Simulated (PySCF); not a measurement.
Static response to an electric field

C₃H₅N.
Geometry (GFN2-xTB, normal-mode sample at 300 K, Å), atoms numbered from 1 in this order:
```
atom  x, y, z in Å
C1    -1.0934   -0.1574   -0.0978
C2     0.2571    0.5274    0.0270
C3     1.5437   -0.2015    0.2069
N4     1.2448    0.0585   -1.0193
H5    -1.5654   -0.4485    0.8372
H6    -1.7923    0.5002   -0.6564
H7    -1.0475   -1.0806   -0.6847
H8     0.3695    1.5733    0.3248
H9     2.1569   -0.7085    0.9268
```

Level: wB97X-D/def2-SVPD (PySCF), static field, nuclei fixed, core orbitals frozen in the response. The polarisability tensor in these axes (au):

```
x   47.46 -3.07  0.85
y   -3.07 36.38 -0.44
z    0.85 -0.44 39.14
```

Diagonalise the tensor; give its mean and Δα, where Δα² is half the sum of the squared differences of the eigenvalues.

Principal values 35.58, 39.05 and 48.35 au; mean 40.99 au = 6.07 Å³ = 6.76 × 10⁻⁴⁰ C²·m²/J; Δα = 11.44 au (28 % of the mean).

What is the dipole moment, and where does it point?

(-0.23, -0.31, 2.30) D, 2.33 D in size, pointing from the negative to the positive side. Measured along this direction, the outermost atoms are N4 at the negative end and H5 at the positive end.

Give the principal axes and the span of the nuclei along them.

Largest value along (0.96, -0.25, 0.10), where the nuclei span 4.27 Å; middle along (-0.11, -0.03, 0.99), 2.18 Å; least along (0.25, 0.97, 0.06), 2.98 Å. The strongest response lies along the longest span, while the other two are in reverse order.

Orientational against electronic polarisability at 250 K (dilute gas, rigid molecules)?

In Gaussian units μ²/3kT = 52.55 Å³ against 6.07 Å³, a ratio of 8.65; the Debye molar polarisation (4π/3)N_A(α + μ²/3kT) is 147.9 cm³/mol, leaving out the vibrational part.

What would n − 1 = 2πNα be for an ideal gas of these molecules at 350 K and 1 atm, electronic part alone?

N = p/kT = 2.0968 × 10¹⁹ cm⁻³, so n − 1 = 2π × N × 6.07 × 10⁻²⁴ cm³ = 800 × 10⁻⁶ at long wavelengths.

In TDDFT the mean static polarisability is Σ f/ω² over all singlet excitations (ω in hartree). How much of it do the 5 lowest give? Their energies (eV) and oscillator strengths: 4.56, 0.0014; 6.79, 0.0406; 7.39, 0.0021; 7.71, 0.0041; 8.25, 0.0485.

They add up to 1.31 au, 3.2 % of the 40.99 au; the largest single term is 0.65 au, from the state at 6.79 eV. Terms in order: 0.05, 0.65, 0.03, 0.05, 0.53 au. Higher excitations give the rest. The strengths listed sum to 0.097.

The geometry is no minimum: it is one classical normal-mode sample at 300 K about the GFN2-xTB minimum, 0.26 eV above it at that level.

Time and hardware: the TDDFT wB97X-D/def2-SVPD run behind this (9 atoms in its input) took 7.1 s of wall time on one thread of Arm Neoverse V2, with a peak memory of 0.51 GiB. The host was shared, so the time is rough.
